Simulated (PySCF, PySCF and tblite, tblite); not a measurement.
**C₄H₆N₂: a path driven as a shift of bonds, and NMR exchange**

How fast is a shift of bonds in C₄H₆N₂ (`Cc1cn[nH]c1`), and when do the exchanging lines merge?

Computed with tblite 0.8.0 (tight binding) and PySCF 2.14.0 (DFT, with response routines of our own); each step states its level. Atoms count from 0 throughout.

## 1. The molecule as given

12 atoms, charge 0, multiplicity 1; geometry from: force field or distance geometry start.

Bonds of the start (Å): C0–C1 1.48, C0–H6 1.10, C0–H7 1.10, C0–H8 1.10, C1–C2 1.43, C1–C5 1.37, C2–H9 1.08, C2–N3 1.34, C5–H11 1.08, N3–N4 1.33, N4–C5 1.37, N4–H10 1.02.

## 2. GFN2-xTB relaxation, start minimum

The job: settings as JSON, then the geometry in Å.

```
{"job": {"xc": "GFN2-xTB", "basis": "xTB", "kind": "relax"}, "charge": 0, "multiplicity": 1}
C     -3.256600    -2.027100     0.945400
C     -2.080900    -1.622100     0.152000
C     -0.725600    -1.561600     0.605700
N      0.102300    -1.155500    -0.367000
N     -0.698400    -0.979200    -1.412300
C     -2.015300    -1.242900    -1.163000
H     -3.307900    -1.465200     1.884500
H     -4.183500    -1.821600     0.398600
H     -3.223900    -3.096600     1.179000
H     -0.341300    -1.781400     1.589100
H     -0.281100    -0.671000    -2.292300
H     -2.770300    -1.138900    -1.923100
```

Started as:

```sh
OMP_NUM_THREADS=1 python ens_run.py task.json out
```

The driver reads the study from task.json and runs its stages one after another.

The log of the run:

```text
step      E/eV     max force
  0    -474.75109    1.778
  1    -474.79840    0.709
  2    -474.80575    0.233
  3    -474.80781    0.116
  4    -474.80896    0.061
  5    -474.80916    0.043
  6    -474.80933    0.031
  7    -474.80941    0.021
  8    -474.80945    0.019
  9    -474.80948    0.016
 10    -474.80950    0.016
 11    -474.80952    0.010
 12    -474.80953    0.010
 13    -474.80955    0.010
 14    -474.80956    0.011
 15    -474.80957    0.009
 16    -474.80957    0.010
 17    -474.80958    0.009
 18    -474.80958    0.009
 19    -474.80959    0.008
 20    -474.80960    0.006
 21    -474.80960    0.005
 22    -474.80960    0.004
 23    -474.80961    0.004
 24    -474.80961    0.003
 25    -474.80961    0.002
```

Relaxing gained 0.059 eV and moved the atoms by 0.02 Å on average (rms).

## 3. Relaxed scan, to the middle

The job: settings as JSON, then the geometry in Å.

```
{"job": {"xc": "GFN2-xTB", "basis": "xTB", "coordinate": [["d", [10, 4], 1], ["d", [10, 3], -1]], "kind": "drive"}, "charge": 0, "multiplicity": 1}
C     -3.264716    -2.024355     0.946685
C     -2.065629    -1.622610     0.161264
C     -0.730283    -1.556584     0.603388
N      0.077558    -1.167847    -0.361883
N     -0.698254    -0.978876    -1.423859
C     -1.997269    -1.239277    -1.159544
H     -3.306343    -1.474444     1.885510
H     -4.172588    -1.826600     0.381824
H     -3.227204    -3.087948     1.182314
H     -0.343883    -1.775698     1.578648
H     -0.293077    -0.672498    -2.293585
H     -2.760742    -1.136446    -1.904105
```

The log of the run:

```text
point  coordinate     E/eV
  0     -0.911     -474.74250
  1     -0.793     -474.53929
  2     -0.663     -474.19314
  3     -0.512     -473.69286
  4     -0.265     -473.07241
  5     -0.001     -472.82546
```

The highest point is number 5, 44.2 kcal/mol above the first.

## 4. Relaxed scan, from the middle, back

The job: settings as JSON, then the geometry in Å.

```
{"job": {"xc": "GFN2-xTB", "basis": "xTB", "coordinate": [["d", [10, 4], 1], ["d", [10, 3], -1]], "kind": "drive"}, "charge": 0, "multiplicity": 1}
C     -3.232085    -1.982916     0.959179
C     -2.078817    -1.625851     0.090056
C     -0.732348    -1.566200     0.442303
N      0.025579    -1.317648    -0.624270
N     -0.852555    -1.161176    -1.729626
C     -2.091911    -1.324345    -1.268071
H     -3.211359    -1.402318     1.880210
H     -4.168794    -1.794719     0.440017
H     -3.189523    -3.037496     1.231025
H     -0.280884    -1.717133     1.403752
H     -0.037349    -0.378847    -1.355215
H     -2.929968    -1.242151    -1.932534
```

The log of the run:

```text
point  coordinate     E/eV
  0     -0.199     -472.96219
  1     -0.389     -473.35525
  2     -0.542     -473.80785
  3     -0.665     -474.19764
  4     -0.761     -474.46594
  5     -0.852     -474.65718
  6     -0.938     -474.77076
  7     -1.021     -474.80927
```

## 5. Relaxed scan, from the middle, on

job is that of step 4.

The log of the run:

```text
point  coordinate     E/eV
  0      0.194     -472.95079
  1      0.387     -473.34432
  2      0.541     -473.80216
  3      0.663     -474.18895
  4      0.761     -474.46114
  5      0.851     -474.65292
  6      0.938     -474.76723
  7      1.021     -474.80536
```

## 6. Nudged elastic band, leg 1

The job: settings as JSON, then the geometry in Å.

```
{"job": {"xc": "GFN2-xTB", "basis": "xTB", "kind": "neb"}, "charge": 0, "multiplicity": 1}
C     -3.253026    -2.038549     0.944523
C     -2.061882    -1.628138     0.151641
C     -0.720141    -1.582014     0.576753
N      0.077094    -1.175280    -0.389906
N     -0.711790    -0.955239    -1.436200
C     -2.008853    -1.213456    -1.160342
H     -3.303386    -1.476070     1.875656
H     -4.164596    -1.863537     0.378246
H     -3.196892    -3.097564     1.195603
H     -0.321928    -1.827556     1.540972
H     -0.316677    -0.630955    -2.304102
H     -2.781290    -1.087724    -1.892035
```

The log of the run:

```text
image   E - E0 / eV
  0       0.0000
  1       0.4824
  2       1.9844
  3       0.8750
  4       0.0613
  5       0.0019
  6      -0.0001
```

The highest point is number 2, 45.8 kcal/mol above the first.

## 7. Saddle search, leg 1

The job: settings as JSON, then the geometry in Å.

```
{"job": {"xc": "GFN2-xTB", "basis": "xTB", "kind": "saddle"}, "charge": 0, "multiplicity": 1}
C     -1.331706    -0.448260     0.995785
C     -0.180843    -0.082223     0.127064
C      1.161687     0.005542     0.488201
N      1.923332     0.252219    -0.575149
N      1.051790     0.384353    -1.688895
C     -0.188901     0.201533    -1.235165
H     -1.323255     0.142509     1.910821
H     -2.268657    -0.276281     0.472334
H     -1.277372    -1.501232     1.272689
H      1.611216    -0.125465     1.453086
H      1.848576     1.186086    -1.316439
H     -1.025866     0.261219    -1.904331
```

The log of the run:

```text
step      E/eV     max force
  0    -472.82537   0.0496
  1    -472.82480   0.1509
  2    -472.82559   0.0196
  3    -472.82562   0.0550
  4    -472.82566   0.0122
  5    -472.82572   0.0255
  6    -472.82581   0.0164
  7    -472.82586   0.0203
  8    -472.82591   0.0164
  9    -472.82594   0.0141
 10    -472.82597   0.0141
 11    -472.82601   0.0100
 12    -472.82602   0.0080
 13    -472.82603   0.0080
 14    -472.82604   0.0050
 15    -472.82604   0.0040
lowest wavenumbers (cm-1): -1574.7 41.7 260.2 311.8 588.4 637.2
```

Point group Cs; 1 imaginary mode, 1575i cm⁻¹, carried by H10. Steps downhill from it reached both ends.

## 8. DFT refinement, start: PBE0-D3(BJ)/def2-SVP

The job: settings as JSON, then the geometry in Å.

```
{"job": {"xc": "PBE0", "basis": "def2-SVP", "kind": "refine"}, "charge": 0, "multiplicity": 1}
C     -3.264716    -2.024355     0.946685
C     -2.065629    -1.622610     0.161264
C     -0.730283    -1.556584     0.603388
N      0.077558    -1.167847    -0.361883
N     -0.698254    -0.978876    -1.423859
C     -1.997269    -1.239277    -1.159544
H     -3.306343    -1.474444     1.885510
H     -4.172588    -1.826600     0.381824
H     -3.227204    -3.087948     1.182314
H     -0.343883    -1.775698     1.578648
H     -0.293077    -0.672498    -2.293585
H     -2.760742    -1.136446    -1.904105
```

The log of the run:

```text
step      E/eV     max force
  0     -7211.80023   0.8443
  1     -7211.83594   0.1478
  2     -7211.83588   0.1075
  3     -7211.83625   0.0226
  4     -7211.83654   0.1182
  5     -7211.83673   0.0156
  6     -7211.83685   0.0210
  7     -7211.83689   0.0330
  8     -7211.83695   0.0186
  9     -7211.83699   0.0114
```

Wall time 69 s (1 thread of Intel Xeon Platinum 8488C, shared host); peak memory 0.55 GiB.

The energy fell by 0.037 eV, and the atoms moved 0.07 Å (root mean square).

**DFT refinement, saddle of leg 1: PBE0-D3(BJ)/def2-SVP**

The job: settings as JSON, then the geometry in Å.

```
{"job": {"xc": "PBE0", "basis": "def2-SVP", "kind": "refine"}, "charge": 0, "multiplicity": 1}
C     -1.332561    -0.447203     0.995534
C     -0.177959    -0.080354     0.131965
C      1.154451     0.071222     0.506359
N      1.923387     0.295850    -0.558144
N      1.064383     0.339277    -1.688465
C     -0.175027     0.138403    -1.242930
H     -1.191681    -0.062420     2.003510
H     -2.257019    -0.045621     0.585913
H     -1.429253    -1.531721     1.055863
H      1.591235     0.003632     1.483890
H      1.831300     1.184253    -1.346275
H     -1.001255     0.134681    -1.927221
```

The log of the run:

```text
step      E/eV     max force
  0     -7209.54483   1.3190
  1     -7209.60427   0.7824
  2     -7209.62090   0.0750
  3     -7209.62157   0.0234
  4     -7209.62161   0.0062
```

It took 36 s on 1 thread of Intel Xeon Platinum 8488C, shared host; peak memory 0.55 GiB.

Gain 0.077 eV; displacement 0.04 Å root mean square.

## 9. Shieldings, start: revPBE/pcSseg-1

The job: settings as JSON, then the geometry in Å.

```
{"job": {"kind": "nmr", "xc": "revPBE", "basis": "pcSseg-1", "pop": false}, "charge": 0, "multiplicity": 1}
C     -3.268528    -2.024510     0.948183
C     -2.063387    -1.627663     0.162849
C     -0.710620    -1.584281     0.586986
N      0.103431    -1.183860    -0.379066
N     -0.692050    -0.967304    -1.418634
C     -1.998142    -1.214916    -1.156335
H     -3.394579    -1.393291     1.842411
H     -4.184087    -1.933655     0.346250
H     -3.200794    -3.068528     1.294204
H     -0.306640    -1.833003     1.568737
H     -0.292681    -0.648248    -2.291050
H     -2.774352    -1.083925    -1.907879
```

The log of the run:

```text
coarse grid: 10192 points
cycle   1  E = -265.3209495099  dE =  8.554e-01  |g| = 4.916e-01  |ddm| = 3.327e+00
cycle   2  E = -265.1795061599  dE =  1.414e-01  |g| = 8.825e-01  |ddm| = 1.505e+00
cycle   3  E = -265.3752723163  dE = -1.958e-01  |g| = 2.351e-01  |ddm| = 1.012e+00
cycle   4  E = -265.3883652877  dE = -1.309e-02  |g| = 4.678e-02  |ddm| = 2.413e-01
cycle   5  E = -265.3887516349  dE = -3.863e-04  |g| = 2.265e-02  |ddm| = 5.348e-02
cycle   6  E = -265.3888458103  dE = -9.418e-05  |g| = 9.892e-03  |ddm| = 2.618e-02
cycle   7  E = -265.3888655089  dE = -1.970e-05  |g| = 3.528e-03  |ddm| = 1.371e-02
cycle   8  E = -265.3888687119  dE = -3.203e-06  |g| = 3.103e-04  |ddm| = 3.711e-03
final grid: 99048 points
cycle   9  E = -265.4226939683  dE = -3.705e-05  |g| = 1.060e-02  |ddm| = 4.731e-02
cycle  10  E = -265.4226603927  dE =  3.358e-05  |g| = 1.592e-02  |ddm| = 2.643e-02
cycle  11  E = -265.4227189329  dE = -5.854e-05  |g| = 3.966e-03  |ddm| = 1.673e-02
cycle  12  E = -265.4227227184  dE = -3.785e-06  |g| = 4.556e-04  |ddm| = 3.688e-03
cycle  13  E = -265.4227227521  dE = -3.376e-08  |g| = 2.452e-04  |ddm| = 7.092e-04
cycle  14  E = -265.4227227663  dE = -1.413e-08  |g| = 2.287e-05  |ddm| = 2.131e-04
cycle  15  E = -265.4227227664  dE = -1.028e-10  |g| = 7.244e-06  |ddm| = 2.937e-05
converged SCF energy = -265.4227227664

GIAO shielding tensors (ppm)
atom      isotropic    diamagn.    paramagn.     s11        s22        s33       span
  0 C      168.846     240.955     -72.109    157.090    164.845    184.603     27.513
  1 C       62.975     269.601    -206.626     -4.533     43.064    150.394    154.926
  2 C       42.847     251.559    -208.712    -40.318     47.492    121.367    161.685
  3 N      -66.951     322.930    -389.881   -295.055    -79.786    173.988    469.044
  4 N       49.576     320.498    -270.923    -50.395     80.502    118.620    169.015
  5 C       57.894     249.994    -192.100    -14.577     59.536    128.723    143.300
  6 H       29.072      27.836       1.236     24.697     27.225     35.293     10.596
  7 H       29.308      25.402       3.906     24.354     28.803     34.766     10.412
  8 H       29.072      24.551       4.521     24.749     27.125     35.342     10.593
  9 H       24.139      33.502      -9.364     21.925     23.563     26.928      5.003
 10 H       22.660      32.161      -9.501     17.323     23.454     27.203      9.880
 11 H       24.425      31.727      -7.302     22.599     24.718     25.956      3.357
```

Wall time 14 s (1 thread of Intel Xeon Platinum 8488C, shared host); peak memory 0.6 GiB.

Key values: HOMO -5.71 eV, LUMO -0.24 eV; dipole 2.24 D.

(Continued in part 2 of 2.)
